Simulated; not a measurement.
A barrier at the coupled-cluster level

Start structure (CH5ClSi, closed shell), relaxed at PBE0-D4/def2-TZVP:

```
atom    x (Å)    y (Å)    z (Å)
 Si1  -0.3754  -0.5553  -0.5268
 Cl2   0.5554  -0.2567  -2.3424
  C3   0.3430   0.5967   0.7401
  H4   1.4127   0.4167   0.8644
  H5  -1.8236  -0.3069  -0.7295
  H6  -0.1646  -1.9752  -0.1534
  H7  -0.1474   0.4434   1.7055
  H8   0.1998   1.6373   0.4422
```

The step: CH₅ClSi ([CH3][SiH2][Cl]) → CH₄Si ([CH2][SiH2]) + HCl; bonds formed: Cl2–H4; bonds broken: Si1–Cl2, C3–H4. Program: an electronic-structure code. Basis: def2-TZVPP and def2-QZVPP. Cores are frozen in the correlated methods. Extrapolation: Hartree–Fock as exp(−7.88 √X), correlation as X^−2.97. Energies below are by CCSD(T) at an estimated basis limit (MP2 extrapolated from triple and quadruple zeta, plus CCSD(T) − MP2 in triple zeta).

Q: What are the electronic barrier and the energy of the step, from the start structure to the end structure? (Judge from chemistry; the value comes from the calculation.)

A: Computed: Barrier 346.9 kJ/mol; step energy 308.6 kJ/mol (uphill); reverse barrier, their difference, 38.2 kJ/mol. Barrier and step energy count from the start structure, the reverse barrier from the end structure.

The saddle point: One imaginary mode of 590i cm⁻¹.
```
   pair  start (Å)  saddle (Å)  end (Å)
 Cl2–H4       3.39        1.45     1.31
Si1–Cl2       2.06        2.84     4.00
  C3–H4       1.09        1.72     2.14
```

Zero-point energy (harmonic, PBE0-D4): ZPE is 145.0 kJ/mol at the start and 124.1 kJ/mol at the saddle, so the barrier goes from 346.9 to 325.9 kJ/mol.

First-order rate constant out of the start structure at 298 K by transition-state theory, with harmonic vibrational free energies alone and no tunnelling: ΔA‡ = 326.2 kJ/mol, so k = (kB T/h) exp(−ΔA‡/kB T) ≈ 10^-44 s⁻¹ (an order of magnitude at best: rotation, the number of equivalent paths and anharmonicity are left out).

T1 diagnostic: at most 0.014. The restricted Hartree–Fock reference is unstable towards an unrestricted one at one or more of these structures.

Labels in which every atom is bracketed show which atoms are joined, not bond orders.

For scale, one of the runs: CCSD(T)/def2-TZVPP, 185 basis functions, launched by `dft run in.yaml --threads 2 --pin off --events-out ev --progress --plain --max-ram 4352MiB`. Time: 28 s of wall clock on 2 CPU threads of an Arm Neoverse V2; the host was shared. Peak host memory: 1.7 GiB.
